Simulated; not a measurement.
Input for the program: R-wB97M-V/def2-TZVPPD on BF3 (SMILES FB(F)F). Files ending in .json are basis or fitting sets from the Basis Set Exchange.

Input:
```yaml
crystal:
  periodic: [false, false, false]
  atoms:
    - {symbol: F, position_ang: [-0.55505574, -1.01569417, 0.57119223]}
    - {symbol: B, position_ang: [-0.06718219, 0.21498355, 0.94590464]}
    - {symbol: F, position_ang: [-0.79610066, 1.27626708, 0.45882683]}
    - {symbol: F, position_ang: [1.29214650, 0.34956323, 0.78141550]}
basis:
  gaussian:
    orbitals: def2-TZVPPD.json
hamiltonian:
  xc: {name: wB97M-V}
scf: {lower_state_search: off}
```

The log:

```
WARN dft: RAYON_NUM_THREADS=4 ignored (pool sized by the plan → 4); use --threads N
Functional definition: wB97M-V
these checks for a lower state are left out or cut short: stability, starts, cluster_reference, orbital_swaps, neighbouring_geometries, increment
integrals: 0.07 GiB planned
756 factors; their error is unknown
integrals: 0.11 GiB planned
217 factors; integrals over basis functions are off by at most 1.9e-5 eV
mean field: 0.75 GiB planned
mean field evaluation 1: about -8829.3463 eV, gradient 4.7e1 eV
mean field evaluation 2: about -8829.0719 eV, gradient 5.5e1 eV
mean field evaluation 4: about -8832.7190 eV, gradient 4.0e-1 eV
mean field evaluation 8: about -8832.7342 eV, gradient 1.5e-2 eV
mean field -8832.73424803 eV, -324.5969965728 hartree, gradient 5.5e-6 eV, S^2 0.000000; 0 other end points of the search recorded, 0 dependent functions left out
reference -8832.73431517 eV, -324.5969990403 hartree; 16, 16 occupied and 141, 141 virtual orbitals, 756 factors
Total energy: -8832.73431517 eV, -324.5969990403 hartree
Checks for a lower state left out: stability, starts, cluster_reference, orbital_swaps, neighbouring_geometries, increment
```

The run converged.

Cost: about 5 core-seconds (a rough figure).
